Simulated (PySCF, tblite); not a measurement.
# C₃H₈S: protonation

What do calculations give for the protonation of C₃H₈S (`CCCS`)?

Computed with tblite 0.8.0 and PySCF 2.14.0 and routines of our own; the level stands in each step. Atoms count from 0.

## (1) The system as given

12 atoms, charge 0, multiplicity 1; geometry from: start built from the parent or by distance geometry.

## (2) Relaxing the molecule with GFN2-xTB

Job settings and geometry (Å):

```
{"job": {"kind": "relax", "xc": "GFN2-xTB", "basis": "xTB"}, "charge": 0, "multiplicity": 1}
C     -1.535800    -0.182100    -0.022200
C     -0.087500    -0.531100     0.043700
C      0.820800     0.637400    -0.313900
S      2.557700     0.211400    -0.239600
H     -1.828200     0.120500    -1.022300
H     -1.802700     0.647200     0.652900
H     -2.170100    -1.029400     0.250100
H      0.126000    -1.380400    -0.594900
H      0.156200    -0.874000     1.088000
H      0.614600     1.489800     0.357600
H      0.580300     0.965600    -1.346800
H      2.571100    -0.076300     1.095200
```

Run with:

```
> OMP_NUM_THREADS=1 python redox_run.py task.json out
```

One launch serves the whole session: the jobs run in the order shown.

Log:

```text
step      E/eV     max force
  0    -373.88689    1.611
  1    -373.95500    0.426
  2    -373.96213    0.204
  3    -373.96584    0.168
  4    -373.96749    0.166
  5    -373.96873    0.080
  6    -373.96922    0.055
  7    -373.96956    0.047
  8    -373.96981    0.061
  9    -373.96999    0.045
 10    -373.97010    0.031
 11    -373.97018    0.033
 12    -373.97027    0.031
 13    -373.97036    0.034
 14    -373.97043    0.025
 15    -373.97047    0.015
 16    -373.97050    0.013
 17    -373.97052    0.015
 18    -373.97054    0.012
 19    -373.97055    0.009
```

Step by step:

```tsv
step	energy from step 0 (eV)	largest force (eV/Å)
0	0.0000	1.6113
1	-0.0681	0.4259
2	-0.0752	0.2036
3	-0.0790	0.1680
4	-0.0806	0.1660
5	-0.0818	0.0804
6	-0.0823	0.0554
7	-0.0827	0.0474
8	-0.0829	0.0609
9	-0.0831	0.0449
10	-0.0832	0.0311
11	-0.0833	0.0331
12	-0.0834	0.0310
13	-0.0835	0.0340
14	-0.0835	0.0250
15	-0.0836	0.0153
16	-0.0836	0.0125
17	-0.0836	0.0151
18	-0.0837	0.0124
19	-0.0837	0.0086
```

Distances of close pairs at the start and the end, largest changes first:

```tsv
bond	before (Å)	after (Å)	change (Å)
C2–S3	1.790	1.827	+0.037
S3–H11	1.366	1.332	-0.034
C0–C1	1.491	1.524	+0.033
C1–H8	1.126	1.093	-0.033
C2–H10	1.110	1.090	-0.020
C0–H5	1.102	1.088	-0.014
C2–H9	1.105	1.090	-0.014
C1–H7	1.084	1.092	+0.008
```

The next job starts from the end point, and lists it.

## (3) Harmonic vibrations with GFN2-xTB

Job settings and geometry (Å):

```
{"job": {"kind": "ir", "xc": "GFN2-xTB", "basis": "xTB"}, "charge": 0, "multiplicity": 1}
C     -1.565994    -0.179210    -0.021591
C     -0.088868    -0.543547     0.067422
C      0.790691     0.639213    -0.302858
S      2.569889     0.229989    -0.231623
H     -1.826649     0.122922    -1.033241
H     -1.798503     0.642732     0.652139
H     -2.181184    -1.032374     0.252633
H      0.129455    -1.375976    -0.604562
H      0.146420    -0.865966     1.085094
H      0.615569     1.491238     0.354691
H      0.618592     0.947274    -1.333920
H      2.592981    -0.077667     1.063761
```

Log:

```text
mode    cm-1     km/mol
  1      97.6      1.55
  2     203.6     28.72
  3     225.7      0.46
  4     233.8     14.12
  5     358.7      1.60
  6     721.4      1.07
  7     762.7      1.91
  8     812.9     14.61
  9     903.0      1.54
 10     944.5      6.75
 11    1070.7      3.87
 12    1085.6      0.56
 13    1121.2      5.20
 14    1217.3      1.18
 15    1239.0      9.94
 16    1268.6      1.65
 17    1339.1      0.75
 18    1415.0      1.54
 19    1452.4      0.22
 20    1492.7      0.13
 21    1500.1      4.57
 22    1503.3      2.37
 23    2432.9    135.66
 24    2964.9     21.06
 25    2976.0     12.30
 26    2990.4     29.23
 27    3005.1     14.33
 28    3033.5     46.15
 29    3039.1     38.05
 30    3044.5     25.44
ZPE 265.902  H(298)-E 284.226  G(298)-E 189.676 kJ/mol  S 317.12 J/(mol K)
```

Which atoms move in the most intense modes:

```tsv
cm⁻¹	km/mol	atoms
204	28.7	H11 67 %, H6 11 %
813	14.6	H11 35 %, H8 14 %, H7 14 %
2433	135.7	H11 97 %
2965	21.1	H8 73 %
2990	29.2	H7 76 %
3034	46.1	H5 80 %
3039	38.0	H4 72 %, H6 13 %
3044	25.4	H6 79 %, H4 12 %
```

## (4) Geometry optimisation at PBE0-D3(BJ)/def2-SVP

Settings changed since step 3:

```diff
@@ -1,2 +1,2 @@
-{"job": {"kind": "ir", "xc": "GFN2-xTB", "basis": "xTB"}, "charge": 0, "multiplicity": 1}
+{"job": {"xc": "PBE0", "basis": "def2-SVP", "d3": "d3bj", "grid": 1, "kind": "geom"}, "charge": 0, "multiplicity": 1}
 C     -1.565994    -0.179210    -0.021591
```

Log:

```text
step   0  E = -516.83471922  max force = 0.014045
step   1  E = -516.83611360  max force = 0.003159
step   2  E = -516.83615717  max force = 0.000270
step   3  E = -516.83615611  max force = 0.000182
optimisation converged
```

Wall time 9.2 s (1 thread of Arm Neoverse V2, shared host).

The steps of the relaxation:

```tsv
step	energy from step 0 (eV)	largest force component (eV/Å)
0	0.0000	0.7222
1	-0.0379	0.1624
2	-0.0391	0.0139
3	-0.0391	0.0094
```

Distances of close pairs at the start and the end, largest changes first:

```tsv
bond	before (Å)	after (Å)	change (Å)
S3–H11	1.332	1.351	+0.019
C0–H4	1.088	1.102	+0.014
C0–H5	1.088	1.102	+0.014
C0–H6	1.087	1.100	+0.013
C2–H10	1.090	1.102	+0.012
C2–H9	1.090	1.102	+0.012
C1–H8	1.093	1.104	+0.011
C1–H7	1.092	1.102	+0.010
```

The next job starts from the end point, and lists it.

```tsv
at the end point	value
point group (found at 0.08 Å tolerance)	C1
rotational constants (GHz, main isotopes)	24.084, 2.341, 2.249
dipole moment (D)	1.68
```

## (5) Harmonic vibrations (C₃H₈S): PBE0-D3(BJ)/def2-SVP

Job settings and geometry (Å):

```
{"job": {"xc": "PBE0", "basis": "def2-SVP", "d3": "d3bj", "grid": 2, "kind": "hessian"}, "charge": 0, "multiplicity": 1}
C     -1.577634    -0.158074    -0.042190
C     -0.108964    -0.538704     0.070061
C      0.821549     0.612797    -0.274781
S      2.590177     0.190888    -0.239598
H     -1.834609     0.151961    -1.067795
H     -1.830114     0.678486     0.629021
H     -2.230245    -1.003701     0.221939
H      0.121406    -1.390452    -0.590697
H      0.111687    -0.883369     1.095331
H      0.637671     1.481767     0.377359
H      0.645133     0.954501    -1.307742
H      2.654109    -0.098920     1.078216
```

Log:

```text
coarse grid: 9848 points
cycle   1  E = -516.7587055489  dE =  9.962e-02  |g| = 2.784e-01  |ddm| = 3.226e+00
cycle   2  E = -516.7609491547  dE = -2.244e-03  |g| = 2.827e-01  |ddm| = 6.943e-01
cycle   3  E = -516.7827194752  dE = -2.177e-02  |g| = 3.011e-02  |ddm| = 3.072e-01
cycle   4  E = -516.7829266213  dE = -2.071e-04  |g| = 1.379e-02  |ddm| = 7.454e-02
cycle   5  E = -516.7829782915  dE = -5.167e-05  |g| = 3.545e-03  |ddm| = 2.323e-02
cycle   6  E = -516.7829812857  dE = -2.994e-06  |g| = 8.558e-04  |ddm| = 3.668e-03
final grid: 88352 points
cycle   7  E = -516.8361385166  dE = -1.642e-05  |g| = 7.362e-03  |ddm| = 2.417e-02
cycle   8  E = -516.8361303968  dE =  8.120e-06  |g| = 9.148e-03  |ddm| = 1.835e-02
cycle   9  E = -516.8361530626  dE = -2.267e-05  |g| = 5.548e-04  |ddm| = 1.086e-02
cycle  10  E = -516.8361531439  dE = -8.129e-08  |g| = 1.498e-04  |ddm| = 7.909e-04
cycle  11  E = -516.8361531495  dE = -5.583e-09  |g| = 2.587e-05  |ddm| = 1.502e-04
cycle  12  E = -516.8361531496  dE = -1.569e-10  |g| = 8.209e-06  |ddm| = 3.629e-05
cycle  13  E = -516.8361531497  dE = -2.092e-11  |g| = 1.193e-06  |ddm| = 1.369e-05
converged SCF energy = -516.8361531497

mode    cm-1
  1     118.7
  2     213.8
  3     236.8
  4     258.8
  5     370.8
  6     713.5
  7     749.9
  8     813.5
  9     919.5
 10     924.3
 11    1073.9
 12    1102.5
 13    1134.4
 14    1238.8
 15    1260.9
 16    1308.6
 17    1362.3
 18    1398.2
 19    1449.7
 20    1463.8
 21    1468.7
 22    1478.8
 23    2708.3
 24    3051.3
 25    3058.2
 26    3073.4
 27    3107.9
 28    3135.0
 29    3145.0
 30    3152.2
ZPE 272.099  H(298)-E 290.113  G(298)-E 196.285 kJ/mol  S 314.70 J/(mol K)
```

Wall time 1.7 min (1 thread of Arm Neoverse V2, shared host); peak memory 1.4 GiB.

Zero-point energy 272.10 kJ/mol (xTB gave 265.90).

## (6) Single point (C₃H₈S): wB97X-D3(BJ)/def2-TZVP

Geometry: PBE0-D3(BJ)/def2-SVP.

Settings changed since step 5:

```diff
@@ -1,2 +1,2 @@
-{"job": {"xc": "PBE0", "basis": "def2-SVP", "d3": "d3bj", "grid": 2, "kind": "hessian"}, "charge": 0, "multiplicity": 1}
+{"job": {"kind": "sp", "xc": "wB97X", "basis": "def2-TZVP", "d3": "d3bj", "grid": 2}, "charge": 0, "multiplicity": 1}
 C     -1.577634    -0.158074    -0.042190
```

Log:

```text
coarse grid: 9848 points
cycle   1  E = -517.4558590184  dE =  2.569e-01  |g| = 2.488e-01  |ddm| = 2.276e+00
cycle   2  E = -517.4729028492  dE = -1.704e-02  |g| = 1.464e-01  |ddm| = 3.524e-01
cycle   3  E = -517.4777599219  dE = -4.857e-03  |g| = 3.488e-02  |ddm| = 1.299e-01
cycle   4  E = -517.4781039493  dE = -3.440e-04  |g| = 1.081e-02  |ddm| = 3.793e-02
cycle   5  E = -517.4781431220  dE = -3.917e-05  |g| = 3.332e-03  |ddm| = 1.506e-02
cycle   6  E = -517.4781473517  dE = -4.230e-06  |g| = 7.787e-04  |ddm| = 5.993e-03
final grid: 88352 points
cycle   7  E = -517.4718236708  dE = -3.473e-05  |g| = 3.125e-03  |ddm| = 2.498e-02
cycle   8  E = -517.4718248235  dE = -1.153e-06  |g| = 2.420e-03  |ddm| = 3.972e-03
cycle   9  E = -517.4718261340  dE = -1.311e-06  |g| = 2.079e-04  |ddm| = 1.704e-03
cycle  10  E = -517.4718261535  dE = -1.950e-08  |g| = 1.021e-04  |ddm| = 5.351e-04
cycle  11  E = -517.4718261566  dE = -3.098e-09  |g| = 2.404e-05  |ddm| = 1.377e-04
converged SCF energy = -517.4718261566
```

It took 5.2 s on 1 thread of Arm Neoverse V2, shared host; peak memory 0.65 GiB.

## (7) Relaxing the molecule with GFN2-xTB

This step treats C₃H₉S+, `CCC[SH2+]`.

Job settings and geometry (Å):

```
{"job": {"kind": "relax", "xc": "GFN2-xTB", "basis": "xTB"}, "charge": 1, "multiplicity": 1}
C     -1.561400    -0.164200    -0.047500
C     -0.119700    -0.530000     0.047000
C      0.839000     0.605200    -0.271600
S      2.587700     0.205500    -0.260200
H     -1.837800     0.148100    -1.056500
H     -1.841100     0.676800     0.620200
H     -2.229800    -0.997900     0.210900
H      0.132900    -1.381400    -0.585700
H      0.120700    -0.890200     1.094100
H      0.628300     1.479100     0.382700
H      0.638200     0.950500    -1.314600
H      2.645700    -0.105600     1.078100
H      3.115600    -1.067600    -0.386900
```

Log:

```text
step      E/eV     max force
  0    -374.60078    2.375
  1    -374.82012    1.511
  2    -374.91796    1.005
  3    -374.99121    0.852
  4    -375.04321    0.877
  5    -375.09338    0.834
  6    -375.14088    0.767
  7    -375.16852    0.417
  8    -375.18053    0.398
  9    -375.19307    0.326
 10    -375.20230    0.265
 11    -375.21313    0.272
 12    -375.22198    0.252
 13    -375.22858    0.228
 14    -375.23312    0.198
 15    -375.23644    0.128
 16    -375.23920    0.107
 17    -375.24129    0.103
 18    -375.24252    0.085
 19    -375.24331    0.076
 20    -375.24400    0.065
 21    -375.24464    0.064
 22    -375.24514    0.067
 23    -375.24550    0.067
 24    -375.24586    0.062
 25    -375.24635    0.058
 26    -375.24695    0.068
 27    -375.24750    0.051
 28    -375.24788    0.052
 29    -375.24819    0.057
 30    -375.24851    0.048
 31    -375.24879    0.043
 32    -375.24899    0.033
 33    -375.24912    0.038
 34    -375.24927    0.044
 35    -375.24947    0.046
 36    -375.24969    0.041
 37    -375.24989    0.040
 38    -375.25006    0.032
 39    -375.25024    0.037
 40    -375.25046    0.046
 41    -375.25065    0.044
 42    -375.25076    0.026
 43    -375.25081    0.015
 44    -375.25084    0.020
 45    -375.25090    0.031
 46    -375.25098    0.038
 47    -375.25109    0.035
 48    -375.25120    0.027
 49    -375.25130    0.027
 50    -375.25140    0.030
 51    -375.25151    0.034
 52    -375.25164    0.034
 53    -375.25174    0.023
 54    -375.25182    0.024
 55    -375.25190    0.024
 56    -375.25199    0.032
 57    -375.25210    0.033
 58    -375.25217    0.022
 59    -375.25221    0.013
 60    -375.25223    0.010
 61    -375.25224    0.014
 62    -375.25226    0.014
 63    -375.25227    0.008
```

The steps of the relaxation: (not every step is listed)

```tsv
step	energy from step 0 (eV)	largest force (eV/Å)
0	0.0000	2.3747
1	-0.2193	1.5113
2	-0.3172	1.0045
3	-0.3904	0.8516
4	-0.4424	0.8774
5	-0.4926	0.8341
6	-0.5401	0.7675
7	-0.5677	0.4166
8	-0.5797	0.3982
13	-0.6278	0.2279
18	-0.6417	0.0849
23	-0.6447	0.0666
28	-0.6471	0.0518
33	-0.6483	0.0377
38	-0.6493	0.0318
43	-0.6500	0.0153
48	-0.6504	0.0269
53	-0.6510	0.0233
58	-0.6514	0.0216
59	-0.6514	0.0132
60	-0.6515	0.0104
61	-0.6515	0.0142
62	-0.6515	0.0137
63	-0.6515	0.0083
```

Distances of close pairs at the start and the end, largest changes first:

```tsv
bond	before (Å)	after (Å)	change (Å)
C2–S3	1.794	1.842	+0.048
C1–H8	1.133	1.092	-0.041
C0–C1	1.490	1.527	+0.036
S3–H12	1.384	1.354	-0.030
C2–H10	1.117	1.091	-0.026
C0–H5	1.110	1.086	-0.023
S3–H11	1.375	1.354	-0.021
C2–H9	1.112	1.091	-0.021
```

The end geometry stands in the next job.

(Part 1 of 2 ends here.)
